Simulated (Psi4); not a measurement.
# C3H6O (allyl alcohol) at HF/3-21G

Aim: the vertical singlet–triplet gap of C3H6O (allyl alcohol) at HF/3-21G, from 2 runs. 

The calculation is run with Psi4 1.11.

1 further run of the same task is left out (set aside as unsound or not needed).

## (1) The structure to begin with

The species is C3H6O (10 atoms), meant as a singlet with charge 0. As SMILES, `C=CCO`. The shape is that of a PBE0-D4/def2-TZVP optimisation. This is one conformer, not always the lowest.

Bond lengths: C1–C2 1.326 Å, C2–C3 1.492 Å, C3–O4 1.415 Å, C1–H5 1.086 Å, C1–H6 1.084 Å, C2–H7 1.088 Å, C3–H8 1.099 Å, C3–H9 1.094 Å, O4–H10 0.961 Å. Some angles: C1–C2–C3 124.1°, C2–C3–O4 112.1°, C1–C2–H7 120.2°, C3–C2–H7 115.7°, C2–C1–H5 121.2°, C2–C1–H6 121.9°, C2–C3–H8 109.9°, C2–C3–H9 110.3°, O4–C3–H8 111.5°, O4–C3–H9 105.3°.

## (2) Energy and forces at HF/3-21G

run.py

```python
import numpy as np
from ase.calculators.psi4 import Psi4
from ase import Atoms

atoms = Atoms(['C', 'C', 'C', 'O', 'H', 'H', 'H', 'H', 'H', 'H'], positions=[
    [-1.094380, 0.947500, 0.566230],
    [0.141810, 0.497060, 0.404200],
    [0.475240, -0.869750, -0.092820],
    [1.288940, -0.832690, -1.250210],
    [-1.954550, 0.320230, 0.350790],
    [-1.295520, 1.949720, 0.926710],
    [0.991940, 1.141760, 0.617410],
    [-0.447940, -1.439200, -0.267630],
    [1.060330, -1.413160, 0.654980],
    [0.834130, -0.301460, -1.909630],
])
calc = Psi4(atoms=atoms, method='hf', basis='3-21G', memory='2200MB', num_threads=1, charge=0, multiplicity=1, label='psi4-calc')
calc.psi4.set_options({'puream': True, 'e_convergence': 1e-09, 'd_convergence': 1e-08, 'scf_type': 'pk'})
atoms.calc = calc

forces = atoms.get_forces()
print(f'energy: {atoms.get_potential_energy():.6f} eV')
print('forces / eV A^-1')
print(np.round(forces, 5))
```

On the command line:

```console
$ python run.py
```

psi4-calc.dat:

```text
[...]
  Running in c1 symmetry.
[...]
  Nuclear repulsion =  117.210421653679845
[...]
  Multiplicity = 1
[...]
  Nalpha       = 16
  Nbeta        = 16
[...]
    Number of basis functions: 48
[...]
   @RHF iter   1:  -190.77998344543107   -8.27901e-01   7.47105e-03 ADIIS/DIIS
[...]
   @RHF iter  12:  -190.85068052939360   -6.53699e-13   4.37563e-09 DIIS
[...]
    Orbital Energies [Eh]
    ---------------------
    Doubly Occupied:
       1A    -20.440072     2A    -11.222294     3A    -11.180997
       4A    -11.178802     5A     -1.355419     6A     -1.070366
       7A     -0.920269     8A     -0.773770     9A     -0.695691
      10A     -0.624622    11A     -0.611219    12A     -0.594157
      13A     -0.525802    14A     -0.475683    15A     -0.436439
      16A     -0.378364
[...]
  @RHF Final Energy:  -190.85068052939360
   => Energetics <=
    Nuclear Repulsion Energy =            117.2104216536798447
    One-Electron Energy =                -491.1542694923307977
    Two-Electron Energy =                 183.0931673092573817
    Total Energy =                       -190.8506805293935997
[...]
 Multipole Moments:
 ------------------------------------------------------------------------------------
     Multipole            Electronic (a.u.)      Nuclear  (a.u.)        Total (a.u.)
 ------------------------------------------------------------------------------------
 L = 1.  Multiply by 2.5417464519 to convert [e a0] to [Debye]
 Dipole X            :          1.4293862           -2.1194046           -0.6900184
 Dipole Y            :         -0.4424753            0.8353505            0.3928753
 Dipole Z            :         -1.1080255            1.2249965            0.1169710
 Magnitude           :                                                    0.8025949
[...]
  -Total Gradient:
     Atom            X                  Y                   Z
    ------   -----------------  -----------------  -----------------
       1       -0.005593946721     0.002496448407    -0.000083274727
       2        0.007232094665    -0.018309493709    -0.005589113130
       3        0.010095247057     0.019985482144    -0.021586516191
       4       -0.009903058541    -0.001307561266     0.012271294796
       5       -0.005705203757    -0.005690418237    -0.001921074479
       6       -0.000790779629     0.007876661039     0.002843268128
       7        0.007013437942     0.005734989385     0.002001942223
       8       -0.006525593831    -0.004213419486    -0.001742480852
       9        0.005402417303    -0.004287864567     0.005343769054
      10       -0.001224614488    -0.002284823710     0.008462185179
[...]
```

On the terminal:

```text
energy: -5193.311541 eV
forces / eV A^-1
[[ 0.28765 -0.12837  0.00428]
 [-0.37189  0.94151  0.2874 ]
 [-0.51912 -1.02769  1.11002]
 [ 0.50924  0.06724 -0.63102]
 [ 0.29337  0.29261  0.09879]
 [ 0.04066 -0.40503 -0.14621]
 [-0.36065 -0.29491 -0.10294]
 [ 0.33556  0.21666  0.0896 ]
 [-0.2778   0.22049 -0.27479]
 [ 0.06297  0.11749 -0.43514]]
```

Run time: 2.4 s. Hardware: 1 thread of AMD EPYC 7B13 (Zen 3), shared host; peak memory 0.2 GiB.

## (3) The triplet

job.inp

```
memory 2200 MB

molecule geom {
  0 3
  C     -2.06807848     1.79051550     1.07001962
  C      0.26798206     0.93930727     0.76382730
  C      0.89807344    -1.64358930    -0.17540438
  O      2.43574359    -1.57355605    -2.36255450
  H     -3.69356420     0.60514700     0.66289703
  H     -2.44817799     3.68443682     1.75122810
  H      1.87449493     2.15761370     1.16673581
  H     -0.84648392    -2.71969384    -0.50574740
  H      2.00373330    -2.67048537     1.23773282
  H      1.57627725    -0.56967684    -3.60867770
  units bohr
  symmetry c1
}

set basis 3-21G
set reference uhf
set puream true
set e_convergence 1e-09
set d_convergence 1e-08
set scf_type pk
set maxiter 100

e, wfn = gradient("scf", return_wfn=True)
oeprop(wfn, "WIBERG_LOWDIN_INDICES", "MULLIKEN_CHARGES", "QUADRUPOLE", title="SCF")
print_variables()
```

On the command line:

```console
$ psi4 -i job.inp -o job.out -n 1
```

job.out:

```text
[...]
  Running in c1 symmetry.
[...]
  Nuclear repulsion =  117.210421654866792
[...]
  Multiplicity = 3
[...]
  Nalpha       = 17
  Nbeta        = 15
[...]
    Number of basis functions: 48
[...]
   @UHF iter   1:  -190.50768629727335   -5.55604e-01   8.30470e-03 DIIS/ADIIS
[...]
   @UHF iter  17:  -190.71783024138534   -3.69482e-12   8.34315e-09 DIIS
[...]
   @S^2 Observed:                2.020865134E+00
[...]
  @UHF Final Energy:  -190.71783024138534
   => Energetics <=
    Nuclear Repulsion Energy =            117.2104216548667921
    One-Electron Energy =                -491.0298658125049656
    Two-Electron Energy =                 183.1016139162528020
    Total Energy =                       -190.7178302413853430
  UHF NO Occupations:
  HONO-2 :   15  A 1.9957534
  HONO-1 :   16  A 1.0000000
[...]
  -Total Gradient:
     Atom            X                  Y                   Z
    ------   -----------------  -----------------  -----------------
       1        0.206881084462    -0.074003911669    -0.028531120275
       2       -0.204031796785     0.058451265217     0.021498130759
       3        0.010873703524     0.012200852282    -0.025327986438
       4       -0.012415842621     0.002765750894     0.015874270575
       5       -0.004684049527    -0.007196577879    -0.002404249411
       6        0.001025325136     0.008436061986     0.002917173716
       7        0.005985487077     0.007088631117     0.003113506984
       8       -0.005978724247    -0.003189699709    -0.001054811164
       9        0.004215206302    -0.001816514370     0.005908467501
      10       -0.001870393322    -0.002735857869     0.008006617753
[...]
 Multipole Moments:
 ------------------------------------------------------------------------------------
     Multipole            Electronic (a.u.)      Nuclear  (a.u.)        Total (a.u.)
 ------------------------------------------------------------------------------------
 L = 1.  Multiply by 2.5417464519 to convert [e a0] to [Debye]
 Dipole X            :          1.4235433           -2.1194046           -0.6958613
 Dipole Y            :         -0.4240080            0.8353506            0.4113425
 Dipole Z            :         -1.0936825            1.2249965            0.1313140
 Magnitude           :                                                    0.8189438
 L = 2.  Multiply by 1.3450342976 to convert [e a0^2] to [Debye ang]
 Quadrupole XX       :       -124.7890816          103.9866113          -20.8024703
 Quadrupole XY       :         70.9217800          -69.2506687            1.6711113
[...]
```

It took 2.5 s on 1 thread of AMD EPYC 7B13 (Zen 3), shared host; peak memory 0.19 GiB.

## (4) Outcome

At HF/3-21G:

| quantity | value |
| --- | --- |
| singlet: total energy | -190.85068 Eh |
| singlet: dipole moment | 2.04 D |
| singlet: HOMO energy | -10.30 eV |
| singlet: LUMO energy | 4.55 eV |
| singlet: HOMO–LUMO gap | 14.85 eV |
| singlet: largest force on an atom | 1.599 eV/Å |
| triplet: total energy | -190.71783 Eh |
| triplet: dipole moment | 2.08 D |
| triplet: HOMO energy (highest over α and β) | -6.66 eV |
| triplet: LUMO energy (lowest over α and β) | 1.17 eV |
| triplet: ⟨S²⟩ | 2.021 |
| triplet: largest force on an atom | 11.393 eV/Å |
| vertical energy of the triplet above the singlet | 3.615 eV |

**Reading.** At this shape the triplet lies 3.62 eV (349 kJ/mol) above the singlet. The largest force (singlet) is 1.60 eV/Å: the shape isn't a stationary point for this species at this level. Mulliken charges (triplet) run from -0.67 on O4 to +0.37 on H10.
